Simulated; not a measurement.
The input, for the program:

```yaml
crystal:
  periodic: [false, false, false]
  atoms:
    - {symbol: Ge, position_ang: [0.000000, -0.019404, -0.002215]}
    - {symbol: H, position_ang: [0.000000, 0.652704, -1.187981]}
    - {symbol: H, position_ang: [0.000000, 0.745716, 1.347647]}
basis:
  gaussian: {orbitals: aug-cc-pVDZ}
total_charge: 1
magnetization: {spin_polarized: false, initial_magnetization: 1}
hamiltonian: {xc: {name: r2SCAN}}
correlation: {method: ccsd, electrons: valence, diis_vectors: 12}
```

```sh
$ dft run in.yaml --threads 1 --pin off --events-out ev --progress --plain --max-ram 2393MiB
```

Output:

```
576 factors; integrals over basis functions are off by at most 7.5e-4 eV
mean field evaluation 1: about -56537.8894 eV, gradient 1.1e1 eV
mean field evaluation 2: about -56537.8874 eV, gradient 1.1e1 eV
mean field evaluation 4: about -56538.4478 eV, gradient 1.2e0 eV
mean field evaluation 8: about -56538.4553 eV, gradient 1.5e-2 eV
mean field evaluation 16: about -56538.4553 eV, gradient 2.1e-6 eV
mean field -56538.45526488 eV, -2077.7499078429 hartree, gradient 2.1e-6 eV, S^2 0.750000; 0 other end points of the search recorded, 0 dependent functions left out
9 core orbitals not correlated: weight in the atoms' cores, before any rotation towards them, 1.000 or more for the frozen orbitals, at most 0.000 for the correlated occupied ones
reference -56494.25149907 eV, -2076.1254494117 hartree; 8, 7 occupied and 37, 38 virtual orbitals, 576 factors
second order -2.40834475 eV of doubles, -0.33550996 eV of singles
cycle   1  -2.97255526 eV  change   -2.4e-1 eV  update   4.9e-2
cycle   2  -3.11756537 eV  change   -1.5e-1 eV  update   1.5e-2
cycle   3  -3.13160508 eV  change   -1.4e-2 eV  update   4.9e-3
cycle   4  -3.13279325 eV  change   -1.2e-3 eV  update   1.6e-3
cycle   5  -3.13278779 eV  change    5.5e-6 eV  update   4.8e-4
cycle   6  -3.13274115 eV  change    4.7e-5 eV  update   1.7e-4
cycle   7  -3.13278606 eV  change   -4.5e-5 eV  update   7.6e-5
cycle   8  -3.13279378 eV  change   -7.7e-6 eV  update   3.2e-5
cycle   9  -3.13278472 eV  change    9.1e-6 eV  update   1.1e-5
Total energy: -56497.38428379 eV, -2076.2405771268 hartree
```

Ran on 1 thread of AMD EPYC, shared host: 11 s wall, 0.15 GiB peak host memory.
